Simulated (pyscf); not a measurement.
Addition across a multiple bond or ene-type step: O=Os(=O)(=O)=O (SMILES [O]=[Os](=[O])(=[O])=[O]) + NH₃ (SMILES N) → H₂N–Os(=O)(=O)(=O)–OH (SMILES [NH2][Os](=[O])(=[O])(=[O])[OH])

Gas phase, singlet surface, charge 0. Bonds broken: N6–H7. Bonds formed: Os2–N6, O5–H7. Optimised with ωB97X-D3(BJ)/def2-SVP in PySCF.

Transition state (Å):

```xyz
9

O     -0.7826     0.3185     1.6191
Os    -1.1255    -0.4154     0.1424
O     -1.4722    -2.0326     0.5088
O     -2.5305     0.1992    -0.5543
O      0.2553    -0.9806    -0.9329
N     -0.0830     1.2820    -0.7916
H      0.5127     0.0670    -1.1998
H     -0.6895     1.8417    -1.3931
H      0.3403     1.9148    -0.1110
```

One imaginary mode, 977i cm⁻¹; descent along it reached the two sides named, in the forms told below.

```csv
bond,change,reactant side (Å),saddle,product side
N6–H7,breaks,1.021,1.413,1.780
Os2–N6,forms,2.506,2.200,2.117
O5–H7,forms,2.576,1.111,0.990
```

Electronic energies relative to the separated reactants (kJ/mol):

```
level                   barrier  reaction energy  reverse barrier
----------------------  -------  ---------------  ---------------
ωB97X-D3(BJ)/def2-TZVP    125.8            +66.0             59.7
PBE/def2-TZVP             110.5            +73.0             37.5
r²SCAN/def2-TZVP          110.6            +63.0             47.5
B3LYP-D3(BJ)/def2-TZVP    122.6            +68.5             54.1
PBE0-D3(BJ)/def2-TZVP     114.5            +62.5             52.0
M06-2X/def2-TZVP          131.8            +69.8             62.0
ωB97M-D3(BJ)/def2-TZVP    132.6            +73.7             58.9
```

With ωB97M-D3(BJ)/def2-TZVP energies and thermal terms (ideal gas, 1 atm, RRHO with modes under 100 cm⁻¹ raised to 100, one conformer, R ln 2 for chiral ones without a mode under 150 cm⁻¹), in kJ/mol:

| T (K) | ΔH‡ | ΔG‡ | ΔH | ΔG |
|---|---|---|---|---|
| 298 | 127.2 | 169.0 | +78.3 | +116.9 |
| 600 | 128.2 | 211.2 | +82.8 | +154.4 |
| 900 | 131.1 | 252.1 | +88.4 | +189.1 |
| 1200 | 134.5 | 292.0 | +93.7 | +221.8 |

On the reactant side the descent ends in a bound adduct, 44.2 kJ/mol under the separated species and 169.9 kJ/mol under the saddle at ωB97X-D3(BJ)/def2-TZVP. On the product side the descent ends in a point of other shape or electronic state (no frequency run), 44.2 kJ/mol over the lowest minimum found and 15.5 kJ/mol under the saddle at ωB97X-D3(BJ)/def2-TZVP. One saddle was located; it need not be the lowest between these sides. Elements past Kr carry the def2 core potentials, without spin-orbit coupling.
